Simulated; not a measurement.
Input file:

```yaml
crystal:
  periodic: [false, false, false]
  atoms:
    - {symbol: B, position_ang: [0.000000, 0.000000, 0.000000]}
    - {symbol: B, position_ang: [0.000000, 0.000000, 1.811000]}
basis:
  gaussian: {orbitals: cc-pVTZ}
total_charge: 1
magnetization: {spin_polarized: false, initial_magnetization: 3}
correlation: {method: sc_nevpt2, electrons: all, active_space: {window: {electrons: 5, orbitals: 5}, states: [{multiplicity: 4, weights: [1, 1]}], root: 5}}
scf: {lower_state_search: light}
```

```sh
$ dft run in.yaml --threads 1 --pin off --events-out ev --progress --plain --max-ram 2393MiB
```

(1) What does the program do with this input?

## Answers

(1) Refused. The input was made wrong on purpose (root beyond the states), so the run isn't a sound calculation of what was asked.
```
Error: the active space averages no state 5, counted from zero
```

The calculation behind this (2 atoms in its input) lasted 0.03 s of wall time on one thread of Arm Neoverse V1. The host was shared, so the time is rough. The program was a development build.
